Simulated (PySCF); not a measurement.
A species of formula C5H10S has this rotational fingerprint, computed with PBE0/def2-SVPD in PySCF (dipole) on a GFN2-xTB geometry, gas phase:

```
Rotational constants : A = 4318, B = 2125, C = 1575 MHz
Dipole components    : |μa| = 1.33 D, |μb| = 0.77 D, |μc| = 0.84 D
Inertial defect      : -34.10 u·Å²
κ                    : -0.60
```

Question: Which structure is it? (One computed conformer of each.)
A. `[CH3:1][S:2][C@@H:3]1[CH2:4][C@@H:5]1[CH3:6]` with C1–S2–C3–C4 157°
B. `[CH3:1][S:2][CH:3]1[CH2:4][CH2:5][CH2:6]1` with C1–S2–C3–C4 177°, S2–C3–C4–C5 -131°, C3–C4–C5–C6 12°, C4–C5–C6–C3 -12°, S2–C3–C6–C5 130°
C. `CC(C)(C)C=S`
D. `[CH3:1][C@@H:2]1[CH2:3][CH2:4][C@H:5]1[SH:6]` with C4–C5–S6–H -73°, C1–C2–C3–C4 -133°, C2–C3–C4–C5 13°, C3–C4–C5–S6 -131°, C1–C2–C5–C4 134°
E. `[CH3:1][S:2][CH2:3][CH:4]1[CH2:5][CH2:6]1` with C1–S2–C3–C4 -67°, S2–C3–C4–C5 168°
F. `[CH3:1][CH2:2][CH:3]1[CH2:4][S:5][CH2:6]1` with C1–C2–C3–C4 -179°, C2–C3–C4–S5 135°, C3–C4–S5–C6 -11°, C4–S5–C6–C3 11°, C2–C3–C6–S5 -134°

Answer: D. It is C[C@@H]1CC[C@H]1S, an asymmetric top, point group C1. The candidates at the same level (rigid rotor, commonest isotopes):

| SMILES | A (MHz) | B (MHz) | C (MHz) | μa (D) | μb (D) | μc (D) | Δ (u·Å²) | point group | rotor |
| --- | --- | --- | --- | --- | --- | --- | --- | --- | --- |
| CC(C)(C)C=S | 4498 | 1817 | 1802 | 2.63 | 0.49 | 0.01 | -110.15 | near Cs | – |
| CSC1CCC1 | 6513 | 1796 | 1548 | 0.64 | 1.45 | 0.83 | -32.61 | C1 | near-prolate asymmetric top |
| CSCC1CC1 | 5982 | 1681 | 1422 | 1.43 | 1.02 | 0.51 | -29.66 | C1 | asymmetric top |
| CS[C@@H]1C[C@@H]1C | 4585 | 2078 | 1743 | 0.58 | 0.81 | 1.39 | -63.55 | C1 | asymmetric top |
| CCC1CSC1 | 7493 | 1633 | 1435 | 2.22 | 0.45 | 0.19 | -24.76 | C1 | near-prolate asymmetric top |
| C[C@@H]1CC[C@H]1S | 4318 | 2125 | 1575 | 1.33 | 0.77 | 0.84 | -34.10 | C1 | asymmetric top |

`CCC1CSC1` has A 74 % too high; `CSC1CCC1` has A 51 % too high; `CSCC1CC1` has A 39 % too high; `CS[C@@H]1C[C@@H]1C` has C 11 % too high; `CC(C)(C)C=S` has B 14 % too low. No structure here is proved a minimum.

Run times: 6 timed runs behind this (TDDFT PBE0/def2-SVPD; inputs of 16 atoms) took 26 to 75 s of wall time each (median 35 s), on one thread of various Arm Neoverse and Intel Xeon processors (where recorded). Some hosts were shared, so the times are rough.
